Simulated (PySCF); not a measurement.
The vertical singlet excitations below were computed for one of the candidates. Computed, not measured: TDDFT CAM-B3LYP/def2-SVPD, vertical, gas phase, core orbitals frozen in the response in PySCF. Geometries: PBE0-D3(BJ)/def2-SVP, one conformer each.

```tsv
state	E (eV)	f	main configurations (H = HOMO, L = LUMO)
S1	4.41	0.0002	H→L (97%)
S2	7.48	0.0094	H→L+1 (86%)
S3	7.66	0.0001	H-1→L+3 (37%), H-2→L+4 (29%)
S4	7.97	0.018	H-1→L+4 (33%), H-2→L+3 (24%), H-1→L (10%)
S5	7.98	0.0003	H-2→L+4 (30%), H-1→L+3 (29%), H-2→L (10%)
S6	8.22	0.105	H→L+2 (82%)
S7	8.42	0.0005	H-2→L (63%), H-5→L (17%)
S8	8.42	0.015	H-1→L (68%), H-4→L (12%)
S9	8.70	0.0006	H→L+5 (37%), H→L+3 (36%)
S10	8.77	0.0048	H→L+6 (44%), H→L+4 (42%)
```

**Question.** Which candidate is it? All have the formula C4H5NO.
A. `C[C@@]1(C#N)CO1`
B. `N#CCCC=O`
C. `O=CNC1C=C1`
D. `Nc1ccoc1`
E. `Cc1ccno1`

**Answer.** B. Its S1, at 4.41 eV, is the lowest among the candidates; the nearest of the others has S1 at 5.41 eV. S1 is HOMO→LUMO (97%). S1 has the pattern of n→π* at C=O. At the same level the other candidates give, for their lowest levels:
- `Nc1ccoc1`: 5.41 eV (f 0.002); 5.64 eV (f 0.081); 6.24 eV (f 0.001); 6.52 eV (f 0.014); 6.67 eV (f 0.030); T1 3.82 eV; HOMO -7.15, LUMO 1.36 eV
- `O=CNC1C=C1`: 5.44 eV (f 0.024); 5.60 eV (f 0.005); 6.58 eV (f 0.021); 6.67 eV (f 0.039); 7.00 eV (f 0.155); T1 4.35 eV; HOMO -8.50, LUMO 0.58 eV
- `C[C@@]1(C#N)CO1`: 7.25 eV (f 0.010); 7.54 eV (f 0.008); 7.72 eV (f 0.008); 7.86 eV (f 0.019); 8.24 eV (f 0.001); T1 6.01 eV; HOMO -10.33, LUMO 1.01 eV
- `Cc1ccno1`: 6.45 eV (f 0.189); 6.61 eV (f 0.006); 7.10 eV (f 0.003); 7.30 eV (f 0.017); 8.00 eV (f 0.003); T1 4.25 eV; HOMO -8.79, LUMO 0.75 eV

Shape of the structure used: `[N:1]#[C:2][CH2:3][CH2:4][CH:5]=[O:6]`: C2–C3–C4–C5 180°, C3–C4–C5–O6 0°.
Triplets come from the Tamm–Dancoff approximation.

Timing: 5 timed runs behind this (TDDFT CAM-B3LYP/def2-SVPD; inputs of 11 atoms) needed 40 s to 1.9 min of wall time each (median 60 s), on one thread (processor not recorded).
